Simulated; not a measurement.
The same path of C$_{2}$H$_{3}$FO$_{2}$ (8 atoms, charge 0, multiplicity 1) was run twice with different band settings. Lost on the way: C2–H6. Made: O1–H6.

Computed with an electronic-structure code, RKS B3LYP-D4/def2-SVP.

Relaxed end points:

```xyz
8
Properties=species:S:1:pos:R:3
O 0.584 -0.697 1.571
C 0.382 0.427 1.200
O -0.051 0.766 -0.022
C -0.274 -0.307 -0.925
F -0.651 0.251 -2.093
H 0.522 1.344 1.808
H 0.657 -0.882 -1.059
H -1.076 -0.959 -0.538
```

```xyz
8
Properties=species:S:1:pos:R:3
O 0.480 -0.072 1.447
C 0.255 1.134 0.915
O -0.138 0.970 -0.324
C -0.271 -0.321 -0.934
F -0.682 -0.097 -2.197
H 0.766 0.077 2.359
H 0.705 -0.832 -0.936
H -1.022 -0.914 -0.387
```

Common settings: movable images 9; climbing image yes; spring 5.0 eV/Å²; optimiser quadratic models (default); start path through a guess of the saddle point; iteration limit 60; end points relaxed.

| run | force threshold |
| --- | --- |
| 1 | 0.03 eV/Å |
| 2 | 0.2 eV/Å |

What does each run give, and how far can it be trusted?

Run 1: converged after 11 iterations, highest image 3.537 eV above the first end. A vibrational analysis at the climbing image gives one clearly imaginary mode, 1921i cm⁻¹: a first-order saddle point.
Run 2: converged after 8 iterations, highest image 3.538 eV above the first end. The threshold of 0.2 eV/Å is loose, so the images may lie well off the minimum-energy path. Another band between the same ends (9 images) ends at a top of the same energy, where a vibrational analysis finds 1 clearly imaginary mode.
The orbitals stay closed-shell, which can raise the energy where a bond breaks towards radicals; this wasn't checked here.

Wall times: B3LYP-D4/def2-SVP relaxation (2 runs, 8 atoms), 11 to 13 s each; B3LYP-D4/def2-SVP vibrational analysis, 37 s; B3LYP-D4/def2-SVP path search (2 runs, 8 atoms), 86 s to 1.9 min each. They ran on 2 threads of Intel Xeon Platinum 8488C (Sapphire Rapids). The times give a sense of scale, and aren't a controlled comparison. The hosts were shared with other jobs. The program was a development build.
